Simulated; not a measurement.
in.yaml

```yaml
crystal:
  periodic: [false, false, false]
  atoms:
    - {symbol: Sb, position_ang: [0.023149, 0.000000, 0.000000]}
    - {symbol: H, position_ang: [-0.329309, 0.000001, -1.944760]}
    - {symbol: H, position_ang: [-1.068877, 1.324629, 0.000001]}
    - {symbol: H, position_ang: [-1.068877, -1.324629, -0.000001]}
    - {symbol: H, position_ang: [-0.329309, -0.000001, 1.944760]}
basis:
  gaussian: {orbitals: def2-SVPD}
total_charge: -1
magnetization: {spin_polarized: true, initial_magnetization: 2}
hamiltonian: {pseudopotentials: {relativity: scalar}}
correlation: {method: ccsd, electrons: outside_noble_gas}
output: {forces: true}
```

```sh
$ dft run in.yaml --threads 1 --pin off --events-out ev --progress --plain --max-ram 2393MiB
```

Output:

```
731 factors; integrals over basis functions are off by at most 4.0e-4 eV
mean field evaluation 1: about -6566.6433 eV, gradient 1.1e1 eV
mean field evaluation 2: about -6566.6923 eV, gradient 1.1e1 eV
mean field evaluation 4: about -6568.0725 eV, gradient 2.0e0 eV
mean field evaluation 8: about -6568.1967 eV, gradient 1.3e-1 eV
mean field evaluation 16: about -6568.1978 eV, gradient 4.1e-6 eV
mean field evaluation 32: about -6567.9561 eV, gradient 1.7e-4 eV
mean field evaluation 64: about -6568.0876 eV, gradient 9.4e-1 eV
mean field evaluation 96: about -6567.9523 eV, gradient 2.2e-1 eV
mean field evaluation 128: about -6565.9061 eV, gradient 2.5e-1 eV
mean field evaluation 160: about -6567.1385 eV, gradient 2.7e0 eV
mean field evaluation 192: about -6565.4361 eV, gradient 3.0e-3 eV
mean field evaluation 224: about -6567.0618 eV, gradient 9.6e-2 eV
mean field evaluation 256: about -6565.4361 eV, gradient 6.0e-3 eV
mean field evaluation 288: about -6565.9084 eV, gradient 1.6e-2 eV
mean field evaluation 320: about -6567.9561 eV, gradient 3.3e-6 eV
mean field evaluation 352: about -6567.0621 eV, gradient 1.1e-2 eV
mean field evaluation 384: about -6565.8272 eV, gradient 7.6e-2 eV
mean field evaluation 416: about -6565.3365 eV, gradient 2.4e-3 eV
mean field evaluation 448: about -6565.4170 eV, gradient 1.9e-1 eV
mean field -6568.19778505 eV, -241.3768165162 hartree, gradient 4.1e-6 eV, S^2 2.111998; 13 other end points of the search recorded, 0 dependent functions left out
determinant -6568.19778505 eV, -241.3768165162 hartree, with singles and doubles -6573.06496495 eV, -241.5556820783 hartree
determinant -6567.95608489 eV, -241.3679341990 hartree, with singles and doubles -6572.66645366 eV, -241.5410370586 hartree
determinant -6567.06215261 eV, -241.3350827938 hartree, with singles and doubles -6571.73620634 eV, -241.5068511001 hartree
determinant -6565.90844186 eV, -241.2926847059 hartree, with singles and doubles -6570.66366717 eV, -241.4674360127 hartree
determinant -6565.82755014 eV, -241.2897119899 hartree, with singles and doubles -6570.75148070 eV, -241.4706631004 hartree
determinant -6565.46653190 eV, -241.2764448141 hartree, with singles and doubles -6570.53808467 eV, -241.4628209409 hartree
determinant -6565.43613479 eV, -241.2753277411 hartree, with singles and doubles -6570.60197920 eV, -241.4651690217 hartree
determinant -6565.33645688 eV, -241.2716646453 hartree, with singles and doubles -6570.23155525 eV, -241.4515561927 hartree
determinant -6568.19778505 eV, -241.3768165162 hartree, with singles and doubles -6573.04026041 eV, -241.5547742033 hartree
determinant -6567.95608489 eV, -241.3679341990 hartree, with singles and doubles -6572.64849291 eV, -241.5403770135 hartree
9 core orbitals not correlated: weight in the atoms' cores, before any rotation towards them, 0.999 or more for the frozen orbitals, at most 0.000 for the correlated occupied ones
reference -6568.19778505 eV, -241.3768165162 hartree; 6, 4 occupied and 49, 51 virtual orbitals, 731 factors
second order -3.87606377 eV of doubles, -0.00000000 eV of singles
cycle   1  -4.84247473 eV  change    6.3e-7 eV  update   2.8e-6
cycle   2  -4.84247481 eV  change   -8.1e-8 eV  update   1.8e-6
cycle   3  -4.84247473 eV  change    8.0e-8 eV  update   6.6e-7
cycle   4  -4.84247484 eV  change   -1.1e-7 eV  update   3.3e-7
cycle   5  -4.84247487 eV  change   -3.0e-8 eV  update   1.6e-7
cycle   6  -4.84247488 eV  change   -1.2e-8 eV  update   9.5e-8
the calculation of the forces begins
Total energy: -6573.04025993 eV, -241.5547741857 hartree
Relativity: scalar
Atom 0 at     0.023149     0.000000     0.000000 Å, force     0.172424    -0.000000    -0.000000 eV/Å
Atom 1 at    -0.329309     0.000001    -1.944760 Å, force     0.543132    -0.000000     0.690939 eV/Å
Atom 2 at    -1.068877     1.324629     0.000001 Å, force    -0.629344     0.756146     0.000000 eV/Å
Atom 3 at    -1.068877    -1.324629    -0.000001 Å, force    -0.629344    -0.756146     0.000000 eV/Å
Atom 4 at    -0.329309    -0.000001     1.944760 Å, force     0.543132    -0.000000    -0.690939 eV/Å
Dipole moment:     0.042676     0.000000     0.000000 e Å
```

Forces (eV/Å):
```
Sb   0.172  0.000  0.000
H    0.543  0.000  0.691
H   -0.629  0.756  0.000
H   -0.629 -0.756  0.000
H    0.543  0.000 -0.691
```

Ran on 1 thread of Arm Neoverse V1, shared host: 19 s wall, 0.26 GiB peak host memory.
